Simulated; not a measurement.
Reading a saddle point

A first-order saddle point of MgNH$_{4}$Cl, singlet, PBE0-D4/def2-TZVP, with one imaginary mode of 1050i cm⁻¹:

Mg1  (-0.787, -0.219, -0.641)
H2  (0.699, -1.443, -0.423)
Cl3  (-2.603, -0.303, -1.862)
H4  (0.853, -0.667, 0.147)
N5  (0.454, 0.614, 0.665)
H6  (0.298, 0.641, 1.666)
H7  (1.085, 1.377, 0.448)
(Å)

Basis: def2-TZVPP and def2-QZVPP; cores frozen in the correlated methods. The outer core shell of Li, Na, Mg and K is correlated. The def2 sets are not built for correlating such inner shells, so the correlated values are less sure here. Extrapolation: Hartree–Fock as exp(−7.88 √X), correlation as X^−2.97.

Problem. Which contacts change along the imaginary mode, and what lies on either side? (Judge from chemistry; the calculation decides.)

Solution. By the calculation: The step is MgHCl ([MgH][Cl]) + NH₃ → MgNH₂Cl ([NH2][Mg][Cl]) + H₂, with the molecules in contact on both sides. Shortening one way: Mg1–N5, H2–H4; lengthening the same way: Mg1–H2, H4–N5.
| pair | one side (Å) | saddle (Å) | other side (Å) |
| --- | --- | --- | --- |
| Mg1–N5 | 2.18 | 1.99 | 1.88 |
| H2–H4 | 3.36 | 0.98 | 0.75 |
| Mg1–H2 | 1.71 | 1.94 | 2.30 |
| H4–N5 | 1.01 | 1.44 | 2.86 |

Problem. Which side is lower, and how far does the saddle lie above each? (To be estimated.)

Solution. The calculation gives: The side with Mg1–H2, H4–N5 short is lower by 50.0 kJ/mol; the saddle lies 114.3 kJ/mol above it and 64.4 kJ/mol above the other (CCSD(T) at an estimated basis limit (MP2 extrapolated from triple and quadruple zeta, plus CCSD(T) − MP2 in triple zeta); electronic energies).

T1 diagnostic: at most 0.009. The start structure is not quite a true minimum (one mode of 49i cm⁻¹).

Labels in which every atom is bracketed show which atoms are joined, not bond orders.

For scale, one of the runs: CCSD(T)/def2-TZVPP, 161 basis functions (an equivalent command: `dft run in.yaml --threads 2`). The run took 17 s on 2 CPU threads (shared host), with 1.4 GiB of host memory at its peak.
